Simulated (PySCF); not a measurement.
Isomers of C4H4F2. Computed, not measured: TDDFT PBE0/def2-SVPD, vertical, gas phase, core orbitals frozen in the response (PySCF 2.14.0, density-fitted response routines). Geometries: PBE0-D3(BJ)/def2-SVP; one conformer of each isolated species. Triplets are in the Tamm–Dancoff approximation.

A. `CC1=CC1(F)F`
B. `FCC1=C(F)C1`
C. `C#CC(C)(F)F`

Lowest singlet levels (six at most, fewer where fewer were computed) with oscillator strengths:

1. 6.48 eV (f 0.000); 6.81 eV (f 0.000); 6.85 eV (f 0.001); 8.26 eV (f 0.064); 8.34 eV (f 0.049); 8.88 eV (f 0.000); T1 5.16 eV
2. 6.42 eV (f 0.000); 6.87 eV (f 0.111); 6.93 eV (f 0.025); 7.50 eV (f 0.033); 7.78 eV (f 0.003); 8.19 eV (f 0.015); T1 4.50 eV
3. 6.18 eV (f 0.001); 7.65 eV (f 0.162); 7.82 eV (f 0.000); 7.84 eV (f 0.063); 8.06 eV (f 0.005); 8.76 eV (f 0.096); T1 4.96 eV

Question: Which spectrum belongs to which structure?

Answer: 1 = C, 2 = B, 3 = A.
- A: S1 at 6.18 eV, HOMO→LUMO (99%); Löwdin shares by element: HOMO carbon 40% or more, fluorine 32% (atoms not listed hold the other 28%); LUMO carbon 79% or more, hydrogen 8% or more; HOMO -8.39 and LUMO -0.39 eV; point group Cs, 1 of its 6 listed states under f = 0.0005.
- B: S1 at 6.42 eV, HOMO→LUMO+1 (88%), HOMO→LUMO (9%); Löwdin shares by element: HOMO carbon 68% or more, fluorine 9% or more (atoms not listed hold the other 23%); LUMO carbon 71% or more, fluorine 10% or more (atoms not listed hold the other 19%); HOMO -7.26 and LUMO 0.43 eV; point group Cs, 1 of its 6 listed states under f = 0.0005.
- C: S1 at 6.48 eV, HOMO→LUMO (82%), HOMO-1→LUMO+1 (16%); Löwdin shares by element: HOMO carbon 89% or more; LUMO carbon 75% or more, hydrogen 9% or more (atoms not listed hold the other 16%); HOMO -8.73 and LUMO 0.02 eV; point group Cs, 3 of its 6 listed states under f = 0.0005.
B and C have S1 within 0.07 eV of each other; their strongest listed levels stand at 6.87 eV (f 0.111) and 8.26 eV (f 0.064).

Time and hardware: 3 timed runs behind this (TDDFT PBE0/def2-SVPD; inputs of 10 atoms) needed 57 to 83 s of wall time each, on one thread of Arm Neoverse N1. The hosts were shared with other jobs.
